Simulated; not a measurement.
# Interlayer binding energy of 1T (CdI2-type) SnSe2 at several levels of theory

No measured value is used here.

| level (code) | value (meV/Å²) | cell (Å³/atom) |
|---|---|---|
| LDA | 13.6 | 24.53 |
| PBE | 0.9 | 30.31 |
| PBEsol | 4.7 | 25.89 |
| rVV10 | 23.7 | 27.01 |
| r²SCAN+rVV10 | 17.0 | 26.33 |
| HSE06-D3(BJ) | 32.3 | 24.62 |
| PBE0-D4 | 22.0 | 25.15 |

LDA: LDA has no dispersion term either, though it tends to give short spacings of layers, chains or molecules. PBE, PBEsol: the cell comes from a level without a dispersion term, which matters for the spacing of layers, chains or molecules. Each level is taken at its own relaxed cell. The program's density-functional and Hartree–Fock values are scalar-relativistic unless marked +SOC, with PAW data made under PBE.

The program is a quantum-chemistry and plane-wave code.
